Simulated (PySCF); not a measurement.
# CH4: NMR shifts at several levels of theory, part 2 of 2

PySCF 2.14.0. Atoms count from 0. Earlier steps stand in the parts before.

### Step 8. NMR shieldings: BP86/pcSseg-2

The job: settings as JSON, then the geometry in Å.

```
{"job": {"kind": "nmr", "xc": "BP86", "basis": "pcSseg-2", "pop": false}, "charge": 0, "multiplicity": 1}
C     -0.000022     0.000034     0.000009
H     -0.716135    -0.285643    -0.781856
H      0.117774     1.091749     0.007338
H     -0.372299    -0.334535     0.977377
H      0.970749    -0.471426    -0.202763
```

With the program's defaults for keys left out, this is: GIAO BP86/pcSseg-2 NMR shielding, non-relativistic, gas phase.

What it wrote:

```text
coarse grid: 3568 points
cycle   1  E = -40.4893948495  dE = -1.842e-01  |g| = 3.994e-01  |ddm| = 1.171e+00
cycle   2  E = -40.4380531349  dE =  5.134e-02  |g| = 5.843e-01  |ddm| = 5.125e-01
cycle   3  E = -40.5314440546  dE = -9.339e-02  |g| = 8.438e-03  |ddm| = 3.261e-01
cycle   4  E = -40.5314664218  dE = -2.237e-05  |g| = 6.764e-04  |ddm| = 7.960e-03
cycle   5  E = -40.5314665228  dE = -1.010e-07  |g| = 2.421e-05  |ddm| = 4.773e-04
final grid: 32696 points
cycle   6  E = -40.5326706303  dE = -4.168e-05  |g| = 4.636e-03  |ddm| = 1.430e-02
cycle   7  E = -40.5326638763  dE =  6.754e-06  |g| = 6.873e-03  |ddm| = 5.717e-03
cycle   8  E = -40.5326758060  dE = -1.193e-05  |g| = 9.871e-05  |ddm| = 3.477e-03
cycle   9  E = -40.5326757840  dE =  2.203e-08  |g| = 1.733e-05  |ddm| = 6.793e-05
cycle  10  E = -40.5326757841  dE = -8.454e-11  |g| = 4.649e-06  |ddm| = 1.505e-05
converged SCF energy = -40.5326757841

GIAO shielding tensors (ppm)
atom      isotropic    diamagn.    paramagn.     s11        s22        s33       span
  0 C      186.159     244.445     -58.286    186.158    186.159    186.162      0.004
  1 H       31.099      29.839       1.261     28.104     28.104     37.091      8.987
  2 H       31.099      29.838       1.261     28.104     28.104     37.091      8.987
  3 H       31.099      29.839       1.261     28.104     28.104     37.091      8.987
  4 H       31.099      29.839       1.261     28.103     28.104     37.091      8.987
```

It took 2.3 s on 1 thread, shared host.

Key values: δ C0 -7.0, H1 0.13 ppm (means over like atoms).

### Step 9. Shielding tensors: OPBE/pcSseg-2

The job: settings as JSON, then the geometry in Å.

```
{"job": {"kind": "nmr", "xc": "OPBE", "basis": "pcSseg-2", "pop": false}, "charge": 0, "multiplicity": 1}
C     -0.000022     0.000034     0.000009
H     -0.716135    -0.285643    -0.781856
H      0.117774     1.091749     0.007338
H     -0.372299    -0.334535     0.977377
H      0.970749    -0.471426    -0.202763
```

With the program's defaults for keys left out, this is: GIAO OPBE/pcSseg-2 NMR shielding, non-relativistic, gas phase.

What it wrote:

```text
coarse grid: 3568 points
cycle   1  E = -40.4826198426  dE = -1.942e-01  |g| = 3.686e-01  |ddm| = 1.187e+00
cycle   2  E = -40.4421829781  dE =  4.044e-02  |g| = 5.276e-01  |ddm| = 5.248e-01
cycle   3  E = -40.5199434679  dE = -7.776e-02  |g| = 6.789e-03  |ddm| = 3.218e-01
cycle   4  E = -40.5199536241  dE = -1.016e-05  |g| = 9.270e-04  |ddm| = 1.034e-02
cycle   5  E = -40.5199539291  dE = -3.050e-07  |g| = 1.235e-04  |ddm| = 1.121e-03
final grid: 32696 points
cycle   6  E = -40.5172590332  dE = -7.350e-05  |g| = 6.367e-03  |ddm| = 2.496e-02
cycle   7  E = -40.5172485418  dE =  1.049e-05  |g| = 8.992e-03  |ddm| = 8.229e-03
cycle   8  E = -40.5172692732  dE = -2.073e-05  |g| = 8.885e-05  |ddm| = 4.842e-03
cycle   9  E = -40.5172692753  dE = -2.090e-09  |g| = 2.737e-05  |ddm| = 1.222e-04
cycle  10  E = -40.5172692756  dE = -2.426e-10  |g| = 5.578e-06  |ddm| = 2.360e-05
converged SCF energy = -40.5172692756

GIAO shielding tensors (ppm)
atom      isotropic    diamagn.    paramagn.     s11        s22        s33       span
  0 C      189.806     245.632     -55.825    189.805    189.806    189.809      0.004
  1 H       31.091      29.644       1.447     28.009     28.009     37.256      9.246
  2 H       31.091      29.644       1.447     28.009     28.009     37.255      9.246
  3 H       31.091      29.644       1.447     28.009     28.009     37.255      9.246
  4 H       31.091      29.644       1.447     28.009     28.009     37.255      9.246
```

Wall time 2 s (1 thread, shared host).

In short: δ C0 -5.4, H1 0.11 ppm (means over like atoms).

### Step 10. NMR shieldings: B97-D/pcSseg-2

The job: settings as JSON, then the geometry in Å.

```
{"job": {"kind": "nmr", "xc": "B97-D", "basis": "pcSseg-2", "pop": false}, "charge": 0, "multiplicity": 1}
C     -0.000022     0.000034     0.000009
H     -0.716135    -0.285643    -0.781856
H      0.117774     1.091749     0.007338
H     -0.372299    -0.334535     0.977377
H      0.970749    -0.471426    -0.202763
```

With the program's defaults for keys left out, this is: GIAO B97-D/pcSseg-2 NMR shielding, non-relativistic, gas phase.

What it wrote:

```text
coarse grid: 3568 points
cycle   1  E = -40.4706979417  dE = -1.908e-01  |g| = 3.750e-01  |ddm| = 1.183e+00
cycle   2  E = -40.4283269367  dE =  4.237e-02  |g| = 5.392e-01  |ddm| = 4.980e-01
cycle   3  E = -40.5086913045  dE = -8.036e-02  |g| = 6.035e-03  |ddm| = 3.111e-01
cycle   4  E = -40.5087014982  dE = -1.019e-05  |g| = 4.088e-04  |ddm| = 4.061e-03
cycle   5  E = -40.5087015310  dE = -3.278e-08  |g| = 6.248e-05  |ddm| = 3.831e-04
final grid: 32696 points
cycle   6  E = -40.5083902040  dE = -4.250e-05  |g| = 1.607e-03  |ddm| = 1.910e-02
cycle   7  E = -40.5083895961  dE =  6.079e-07  |g| = 2.187e-03  |ddm| = 1.856e-03
cycle   8  E = -40.5083908245  dE = -1.228e-06  |g| = 9.747e-05  |ddm| = 1.181e-03
cycle   9  E = -40.5083908265  dE = -2.077e-09  |g| = 1.677e-05  |ddm| = 5.086e-05
cycle  10  E = -40.5083908266  dE = -8.676e-11  |g| = 3.505e-06  |ddm| = 1.551e-05
converged SCF energy = -40.5083908266

GIAO shielding tensors (ppm)
atom      isotropic    diamagn.    paramagn.     s11        s22        s33       span
  0 C      184.926     244.597     -59.671    184.924    184.926    184.929      0.004
  1 H       31.189      29.890       1.299     28.263     28.263     37.042      8.779
  2 H       31.189      29.890       1.299     28.262     28.263     37.041      8.779
  3 H       31.189      29.890       1.299     28.262     28.263     37.041      8.779
  4 H       31.189      29.890       1.299     28.262     28.263     37.041      8.779
```

It took 2.1 s on 1 thread, shared host.

In short: δ C0 -5.9, H1 0.21 ppm (means over like atoms).

### Step 11. Shielding tensors: BHandHLYP/pcSseg-2

The job: settings as JSON, then the geometry in Å.

```
{"job": {"kind": "nmr", "xc": "BHandHLYP", "basis": "pcSseg-2", "pop": false}, "charge": 0, "multiplicity": 1}
C     -0.000022     0.000034     0.000009
H     -0.716135    -0.285643    -0.781856
H      0.117774     1.091749     0.007338
H     -0.372299    -0.334535     0.977377
H      0.970749    -0.471426    -0.202763
```

Method: GIAO BHandHLYP/pcSseg-2 NMR shielding, non-relativistic, gas phase.

What it wrote:

```text
coarse grid: 3568 points
cycle   1  E = -40.4910139451  dE = -2.098e-01  |g| = 1.903e-01  |ddm| = 1.147e+00
cycle   2  E = -40.4953270752  dE = -4.313e-03  |g| = 1.443e-01  |ddm| = 1.925e-01
cycle   3  E = -40.5004626406  dE = -5.136e-03  |g| = 8.660e-03  |ddm| = 7.049e-02
cycle   4  E = -40.5004859891  dE = -2.335e-05  |g| = 3.520e-04  |ddm| = 9.544e-03
cycle   5  E = -40.5004860497  dE = -6.064e-08  |g| = 2.397e-05  |ddm| = 7.772e-04
final grid: 32696 points
cycle   6  E = -40.5019234109  dE = -1.241e-05  |g| = 1.841e-03  |ddm| = 7.952e-03
cycle   7  E = -40.5019236901  dE = -2.792e-07  |g| = 1.451e-03  |ddm| = 1.459e-03
cycle   8  E = -40.5019241973  dE = -5.072e-07  |g| = 4.705e-05  |ddm| = 7.319e-04
cycle   9  E = -40.5019241979  dE = -6.122e-10  |g| = 3.696e-06  |ddm| = 4.384e-05
converged SCF energy = -40.5019241979

GIAO shielding tensors (ppm)
atom      isotropic    diamagn.    paramagn.     s11        s22        s33       span
  0 C      188.550     241.730     -53.180    188.548    188.549    188.552      0.004
  1 H       31.079      29.784       1.296     27.937     27.938     37.362      9.425
  2 H       31.079      29.783       1.296     27.937     27.937     37.362      9.425
  3 H       31.079      29.783       1.296     27.937     27.937     37.362      9.425
  4 H       31.079      29.784       1.295     27.937     27.937     37.362      9.425
```

Wall time 1.7 s (1 thread, shared host).

Key values: δ C0 -4.3, H1 0.37 ppm (means over like atoms).

### Step 12. Shielding tensors: LC-wPBE/pcSseg-2

The job: settings as JSON, then the geometry in Å.

```
{"job": {"kind": "nmr", "xc": "LC-wPBE", "basis": "pcSseg-2", "pop": false}, "charge": 0, "multiplicity": 1}
C     -0.000022     0.000034     0.000009
H     -0.716135    -0.285643    -0.781856
H      0.117774     1.091749     0.007338
H     -0.372299    -0.334535     0.977377
H      0.970749    -0.471426    -0.202763
```

Level: GIAO LC-wPBE/pcSseg-2 NMR shielding, non-relativistic, gas phase.

What it wrote:

```text
coarse grid: 3568 points
cycle   1  E = -40.5063259120  dE = -2.119e-01  |g| = 1.280e-01  |ddm| = 1.155e+00
cycle   2  E = -40.5090530815  dE = -2.727e-03  |g| = 7.316e-02  |ddm| = 1.089e-01
cycle   3  E = -40.5102766810  dE = -1.224e-03  |g| = 8.401e-03  |ddm| = 3.362e-02
cycle   4  E = -40.5102969843  dE = -2.030e-05  |g| = 5.132e-04  |ddm| = 9.628e-03
cycle   5  E = -40.5102971445  dE = -1.602e-07  |g| = 7.590e-05  |ddm| = 1.548e-03
final grid: 32696 points
cycle   6  E = -40.5107481771  dE = -3.660e-05  |g| = 2.873e-03  |ddm| = 1.631e-02
cycle   7  E = -40.5107493007  dE = -1.124e-06  |g| = 1.822e-03  |ddm| = 1.696e-03
cycle   8  E = -40.5107500225  dE = -7.218e-07  |g| = 1.152e-04  |ddm| = 9.374e-04
cycle   9  E = -40.5107500282  dE = -5.688e-09  |g| = 1.871e-05  |ddm| = 1.373e-04
cycle  10  E = -40.5107500284  dE = -1.975e-10  |g| = 1.479e-06  |ddm| = 4.494e-05
converged SCF energy = -40.5107500284

GIAO shielding tensors (ppm)
atom      isotropic    diamagn.    paramagn.     s11        s22        s33       span
  0 C      192.376     242.365     -49.988    192.374    192.376    192.379      0.004
  1 H       31.017      29.671       1.346     27.771     27.771     37.508      9.736
  2 H       31.017      29.671       1.346     27.771     27.771     37.507      9.736
  3 H       31.017      29.671       1.346     27.771     27.771     37.507      9.736
  4 H       31.017      29.671       1.346     27.771     27.771     37.507      9.736
```

It took 2.5 s on 1 thread, shared host.

Key values: δ C0 -4.1, H1 0.30 ppm (means over like atoms).

### Step 13. Comparing the runs: NMR shifts

Shifts (ppm), means over like atoms, with basis size and wall time:

```
               run     C0    H1  functions   time
     OPBE/pcSseg-1   -4.1  0.26         37  0.6 s
    B97-D/pcSseg-1   -4.4  0.31         37  0.8 s
BHandHLYP/pcSseg-1   -3.5  0.44         37  0.7 s
  LC-wPBE/pcSseg-1   -2.9  0.40         37  1.1 s
      LDA/pcSseg-2  -10.9  0.00         92  1.7 s
     BLYP/pcSseg-2   -7.8  0.20         92  2.1 s
     BP86/pcSseg-2   -7.0  0.13         92  2.3 s
     OPBE/pcSseg-2   -5.4  0.11         92    2 s
    B97-D/pcSseg-2   -5.9  0.21         92  2.1 s
BHandHLYP/pcSseg-2   -4.3  0.37         92  1.7 s
  LC-wPBE/pcSseg-2   -4.1  0.30         92  2.5 s
```

### Step 14. What came out

What follows sums up all 2 parts.

| quantity | value |
| --- | --- |
| ¹³C shifts against TMS (OPBE/pcSseg-1) | -4.1 ppm |
| ¹H shifts against TMS (OPBE/pcSseg-1, means over atoms taken as alike) | 0.26 ppm |
| range of the shift of C0 | -10.9 to -2.9 ppm |

**Reading.** Single values in the summary come from the first run of each kind that ended normally (OPBE/pcSseg-1), which need not be the best level. In ppm, C0 moves most: its shift spreads over 7.9 ppm, from -10.9 (LDA/pcSseg-2) to -2.9 (LC-wPBE/pcSseg-1). Most of that comes from the computed reference, not from the atom's own shielding.
